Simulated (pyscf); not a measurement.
**Atom transfer: F–N•–F + silylene (SiH₂) [singlet] → F–SiH₂• + :N–F [triplet]**

Gas phase, doublet surface, charge 0. Bonds broken: F1–N2. Bonds formed: F1–Si4. PySCF, gas phase, ωB97X-D3(BJ)/def2-SVP geometries. MP2 and CC: frozen core, UHF for open shells. ΔMP2 is the change of the MP2 total energy from the triple- to the quadruple-zeta basis.

Transition state (Å):

```xyz
6

F     -0.9563     0.6515     0.9574
N      0.0862    -0.4839     1.3843
F      0.0521    -1.2603     0.3684
Si    -1.9948     0.8045    -0.6483
H     -2.4768    -0.6365    -0.5757
H     -0.7987     0.5400    -1.5501
```

One imaginary mode, 1036i cm⁻¹; descent along it reached the two sides named.

| bond | change | reactant side (Å) | saddle | product side |
|---|---|---|---|---|
| F1–N2 | breaks | 1.363 | 1.599 | 2.9 |
| F1–Si4 | forms | 2.501 | 1.918 | 1.634 |

Electronic energies relative to the separated reactants (eV):

| level | barrier | reaction energy | reverse barrier |
|---|---|---|---|
| ωB97X-D3(BJ)/def2-TZVP | 0.18 | -2.57 | 2.75 |
| PBE/def2-TZVP | -0.40 | -2.29 | 1.89 |
| r²SCAN/def2-TZVP | -0.41 | -2.80 | 2.39 |
| B3LYP-D3(BJ)/def2-TZVP | -0.16 | -2.57 | 2.42 |
| PBE0-D3(BJ)/def2-TZVP | -0.08 | -2.61 | 2.53 |
| M06-2X/def2-TZVP | 0.13 | -2.73 | 2.87 |
| ωB97M-D3(BJ)/def2-TZVP | 0.16 | -2.43 | 2.59 |
| HF/def2-TZVP | 0.69 | -4.04 | 4.73 |
| MP2/def2-QZVPP | 0.76 | -2.90 | 3.66 |
| CCSD/def2-TZVPP | 0.56 | -2.76 | 3.32 |
| CCSD(T)/def2-TZVPP | 0.26 | -2.64 | 2.90 |
| CCSD(T)/def2-TZVPP + ΔMP2(QZVPP) | 0.23 | -2.64 | 2.87 |

With CCSD(T)/def2-TZVPP + ΔMP2(QZVPP) energies and thermal terms (ideal gas, 1 atm, RRHO with modes under 100 cm⁻¹ raised to 100, one conformer, R ln 2 for chiral ones without a mode under 150 cm⁻¹), in eV:

```json
[
 {"T (K)": "298", "ΔH‡": "0.27", "ΔG‡": "0.70", "ΔH": "-2.59", "ΔG": "-2.61"},
 {"T (K)": "600", "ΔH‡": "0.29", "ΔG‡": "1.13", "ΔH": "-2.59", "ΔG": "-2.63"},
 {"T (K)": "900", "ΔH‡": "0.31", "ΔG‡": "1.54", "ΔH": "-2.58", "ΔG": "-2.65"},
 {"T (K)": "1200", "ΔH‡": "0.34", "ΔG‡": "1.95", "ΔH": "-2.57", "ΔG": "-2.68"}
]
```

At PBE, r²SCAN, B3LYP-D3(BJ), PBE0-D3(BJ) this geometry lies under the reactants; that is no barrier but a single point on another level's saddle; such a level's own saddle, if it has one, was not sought. This is the saddle that the search found; another between the same sides may lie lower. The angle at the transferred F is 129°, so the transfer is bent. The CCSD(T) − MP2 part came from the unnamed code, without density fitting, on the same reference. An unrestricted DFT solution here is markedly spin-contaminated. An open-shell T1 diagnostic exceeds 0.045. A UHF reference is spin-contaminated (<S²> up to 1.67), which harms MP2 most.
